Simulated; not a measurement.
Input file:

```yaml
crystal:
  periodic: [false, false, false]
  atoms:
    - { symbol: Si, position_ang: [-1.21027, 0.08385, 0.77972] }
    - { symbol: "N", position_ang: [0.288502, -0.558423, 1.524971] }
    - { symbol: H, position_ang: [-2.250656, 0.177056, 1.846651] }
    - { symbol: H, position_ang: [-1.015219, 1.452593, 0.236521] }
    - { symbol: H, position_ang: [-1.69529, -0.818498, -0.299599] }
    - { symbol: H, position_ang: [1.166537, 0.252098, -0.469696] }
    - { symbol: C, position_ang: [0.96637, 0.335517, -1.531176] }
    - { symbol: H, position_ang: [0.757657, -1.3405, 1.083975] }
    - { symbol: H, position_ang: [0.286077, -0.678693, 2.530135] }
    - { symbol: H, position_ang: [0.601891, 1.341942, -1.765816] }
    - { symbol: H, position_ang: [0.213698, -0.396989, -1.840019] }
    - { symbol: H, position_ang: [1.890703, 0.150046, -2.095467] }
basis:
  gaussian: { orbitals: def2-SVPD }
hamiltonian:
  xc: b3lyp
relax:
  f_tol: 0.03
  max_steps: 50
```

Launched with:

```bash
$ dft run input.yaml --threads 4 --pin off --max-ram 5120MiB --backend cpu --events-out ev --progress --plain --runs-dir out
```

Hardware: 4 threads of Arm Neoverse N1, with other jobs on the host.

**Question.** Roughly how long does this run take, and how much memory?

**Answer.** 37 s, with a peak of 0.28 GiB, for 13 ionic steps.
